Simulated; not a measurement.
Two isomers of C2H4FNO: A = `N/C(F)=C\O`, B = `O=CNCF`.

Isolated molecules relaxed with PBE0-D4/def2-TZVP; ΔE leaves out vibrations. CCSD(T)/CBS adds triple-zeta CCSD(T) − MP2 to the extrapolated MP2 energy (def2 sets, frozen cores). DFT in def2-TZVPP. B3LYP here is the variant with VWN-RPA as its local correlation; programs differ in this. One conformer a species, not always the lowest.

(1) Which is lower in electronic energy at CCSD(T)/CBS, and by how much? (An estimate is asked.)

(2) Give E(B) − E(A) in kcal/mol with ωB97M-V, BLYP-D4, B3LYP, CCSD(T)/def2-TZVPP, LDA (SPW92), CCSD(T)/def2-SVP, r2SCAN-D4. (An estimate is asked.)

(3) Does the order hold for the free energy at 298.15 K (harmonic terms from PBE0-D4)? (Estimate.)

Largest T1 diagnostic: 0.014.

## Answers

(1) The program gave: B, by 19.4 kcal/mol.

(2) The program gave: ωB97M-V -19.7, BLYP-D4 -21.2, B3LYP -21.1, CCSD(T)/def2-TZVPP -20.4, LDA (SPW92) -16.2, CCSD(T)/def2-SVP -23.2, r2SCAN-D4 -20.8. None reverses the order clearly.

(3) The calculation gave: Yes: G(B) − G(A) = -19.3 kcal/mol, for one conformer each.

Leaving LDA and LC-ωPBE aside and taking each functional with its dispersion term where it has one, the values, not all of them listed here, spread over 2.2 kcal/mol, from B2PLYP to PBE-D4. LDA lies +3.5 kcal/mol from PBE without D4. At CCSD(T), def2-SVP lies −3.8 kcal/mol from the extrapolated value and def2-TZVPP −1.0 kcal/mol.

Wall times of runs on species here (9 atoms): BLYP-D4/def2-TZVPP single point (2 runs), 1.9 to 2.7 s each; PBE0-D4/def2-TZVPP single point (2 runs), 2.7 to 3.2 s each; wB97M-V/def2-TZVPP single point (2 runs), 9 to 12 s each; PBE0-D4/def2-TZVP vibrational analysis (2 runs), 2 to 2.5 min each. They ran on 2 threads of AMD EPYC 7B13 or Arm Neoverse V1. The hosts were shared with other jobs. The program was a development build.
